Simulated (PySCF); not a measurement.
# Telling isomers of C3H4F2 apart by NMR

PySCF 2.14 calculation with PBE0-D3(BJ)/def2-SVP geometry, σ from GIAO-PBE0/pcSseg-1 and spin–spin couplings from B3LYP/pcJ-1; non-relativistic Hamiltonian, rapidly exchanging positions averaged, no solvent model, one conformer.

δ = σ(ref) − σ, references computed at the same level: TMS for ¹H (σref 31.27) and ¹³C (σref 184.41). Multiplet labels drop J under 1 Hz and among equivalent protons, and merge close values. Unscaled 3J(H,H) run several per cent high. Vicinal couplings that depend on rotamer populations or ring flexing (ring, CH–CH, X–H and H–F types) are those of the one conformer. One-bond C–F couplings are unscaled and too large by tens of Hz. Shifts are as computed. Against solution values, carbons near 30 ppm lie about +2 ppm off and those near 130 ppm about +5 ppm. Of 1211 compounds with measured shifts, 218 miss one by over three times the rms of a fit or turn the order of signals round; such compounds aren't used in these exercises.

(1) Tabulate the signals of `C/C(F)=C/F`, `F/C=C\CF`, `C=C(F)CF` and their relative energies.

(2) What is the quickest way to tell F/C=C\CF from C=C(F)CF?

(3) What is the quickest way to tell C/C(F)=C/F from C=C(F)CF?

(4) What is the quickest way to tell C/C(F)=C/F from F/C=C\CF?

Results:

(1) 
| SMILES | carbon types | δC | δH | E rel. (kcal/mol) |
| --- | --- | --- | --- | --- |
| C/C(F)=C/F | 1×C 1×CH 1×CH3 | 152.8, 139.3, 15.1 | 6.17 (ddq, 1H), 1.79 (ddd, 3H) | 0.1 |
| F/C=C\CF | 2×CH 1×CH2 | 158.1, 115.1, 75.2 | 6.64 (m, 1H), 5.23 (m, 1H), 5.12 (m, 2H) | 1.9 |
| C=C(F)CF | 1×C 2×CH2 | 170.6, 93.5, 79.7 | 5.05 (ddq, 1H), 4.95 (ddq, 1H), 4.78 (ddt, 2H) | 0.0 |

Energies are electronic energies at PBE0/pcSseg-1 on these geometries, without zero-point or thermal terms, each for the one conformer computed, which needn't be the lowest.

(2) Both give the same number of carbon signals, but DEPT or the intensities differ. The first has an alkene CH at 158.1 ppm, the second a fully substituted alkene carbon (C) at 170.6 ppm. In the proton spectra the most deshielded non-exchanging signals are 6.64 (m, 1H) and 5.05 (ddq, J = 16.5, 7.8, 2.5 Hz, 1H).

(3) Both give the same number of carbon signals, but DEPT or the intensities differ. The first has an alkene CH at 139.3 ppm, the second a terminal =CH2 carbon at 93.5 ppm. Their most deshielded carbons lie at 152.8 and 170.6 ppm. In the proton spectra the most deshielded non-exchanging signals are 6.17 (ddq, J = 78.1, 12.9, 1.9 Hz, 1H) and 5.05 (ddq, J = 16.5, 7.8, 2.5 Hz, 1H).

(4) Both give the same number of carbon signals, but DEPT or the intensities differ. The first has a fully substituted alkene carbon (C) at 152.8 ppm, the second an allylic sp3 CH2 bonded to F at 75.2 ppm. Their most deshielded carbons lie at 152.8 and 158.1 ppm. In the proton spectra the most deshielded non-exchanging signals are 6.17 (ddq, J = 78.1, 12.9, 1.9 Hz, 1H) and 6.64 (m, 1H).

Wall times with 9 atoms in the input: PBE0/pcSseg-1 NMR shielding (3 runs), 4.5 to 5.1 s each; B3LYP/pcJ-1 indirect spin-spin coupling (3 runs), 15 to 18 s each. They ran on one thread (processor not recorded). This isn't a like-for-like benchmark.
